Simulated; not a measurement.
**Relative stability**

The two ends of one reaction step of C2H5ClF (charge -1), closed shell (PBE0-D4/def2-TZVPD).

A:

```
9
angstrom
Cl -2.6442 -0.4475 -1.4644
C 0.0778 -0.4252 0.6637
C 0.5412 0.5610 -0.3646
F 1.0553 -0.5914 1.6692
H -0.1106 -1.4042 0.2215
H -0.8414 -0.0942 1.1487
H 0.7222 1.5419 0.0843
H -0.2599 0.6395 -1.1073
H 1.4596 0.2200 -0.8511
```

B:

Cl1  (-2.325, -0.070, -0.853)
C2  (-0.765, -0.331, 0.097)
C3  (0.398, 0.455, -0.398)
F4  (2.206, -0.469, 1.463)
H5  (-0.590, -1.403, 0.037)
H6  (-1.028, -0.073, 1.121)
H7  (0.207, 1.531, -0.340)
H8  (0.646, 0.194, -1.431)
H9  (1.251, 0.165, 0.303)
(Å)

Program: an electronic-structure code. Basis: def2-TZVPPD. Cores are frozen in the correlated methods. B3LYP uses VWN-RPA correlation.

(1) Which structure is lower at CCSD(T), and by how much? (Judge from chemistry; the value comes from the calculation.)

The T1 diagnostic stays at or below 0.014.

## Answers

(1) By the calculation: A, by 26.85 kcal/mol (electronic energy, against the other). By their contacts, A is a complex of C₂H₅F ([CH3][CH2][F]) + Cl, total charge -1 and B is a complex of C₂H₅Cl ([CH3][CH2][Cl]) + F, total charge -1.

All methods give the same order:

```
      method  E(B) − E(A) (kcal/mol)
       SPW92                   21.07
      PBE-D4                   21.16
     BLYP-D4                   21.83
   r2SCAN-D4                   25.89
      B97M-V                   28.55
     PBE0-D4                   26.03
    B3LYP-D4                   25.84
  r2SCAN0-D4                   28.84
    BHLYP-D4                   30.97
CAM-B3LYP-D4                   27.34
     wB97X-V                   27.63
     wB97M-V                   27.73
      B2PLYP                   25.96
    PBE-QIDH                   27.48
  RPA on PBE                   26.10
          HF                   40.06
         MP2                   24.59
        CCSD                   29.08
     CCSD(T)                   26.85
```

Labels in which every atom is bracketed show which atoms are joined, not bond orders.

For scale, one of the runs: CCSD(T)/def2-TZVPPD, 250 basis functions, launched by `dft run in.yaml --threads 4 --pin off --events-out ev --progress --plain --max-ram 9574MiB`. Hardware: 4 CPU threads of an Arm Neoverse V1, shared host. Wall time 2.4 min; peak host memory 5.4 GiB.
